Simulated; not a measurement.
The same path of BH3 + ClH (6 atoms, charge 0, multiplicity 1) was run twice with different band settings. Lost on the way: B1–H2, Cl5–H6. Made: B1–Cl5, H2–H6.

These are results of RKS B3LYP-D4/def2-SVPD, not measurements.

Relaxed end points:

```xyz
6
Properties=species:S:1:pos:R:3
B -0.001 0.234 -0.036
H -0.005 0.689 1.078
H 1.037 0.150 -0.635
H -1.042 0.079 -0.615
Cl 0.094 -2.187 0.820
H 0.045 -1.888 2.077
```

```xyz
6
Properties=species:S:1:pos:R:3
B 0.025 -0.581 -0.482
H 0.027 0.387 2.238
H 1.047 0.040 -0.501
H -1.062 -0.082 -0.493
Cl 0.126 -2.333 -0.462
H -0.036 -0.355 2.389
```

Common settings: spring 5.0 eV/Å²; optimiser quadratic models (default); start path through a guess of the saddle point; force threshold 0.05 eV/Å; iteration limit 60; end points relaxed.

| run | movable images | climbing image |
| --- | --- | --- |
| 1 | 5 | yes |
| 2 | 4 | no |

**Question.** What does each run give, and how far can it be trusted?

**Answer.** Run 1: converged after 10 iterations, highest image 0.373 eV above the first end. A vibrational analysis at the climbing image gives one clearly imaginary mode, 759i cm⁻¹: a first-order saddle point.
Run 2: converged after 8 iterations, highest image 0.371 eV above the first end. No image climbed, so the highest image needn't sit at the top of the path.
The orbitals stay closed-shell, which can raise the energy where a bond breaks towards radicals; this wasn't checked here.

Wall times: B3LYP-D4/def2-SVPD relaxation (2 runs, 6 atoms), 7.6 to 15 s each; B3LYP-D4/def2-SVPD vibrational analysis, 23 s; B3LYP-D4/def2-SVPD path search (2 runs, 6 atoms), 38 to 53 s each. They ran on one thread of Intel Xeon 6975P-C (Granite Rapids). This isn't a like-for-like benchmark. The hosts were shared, and the program was a development build.
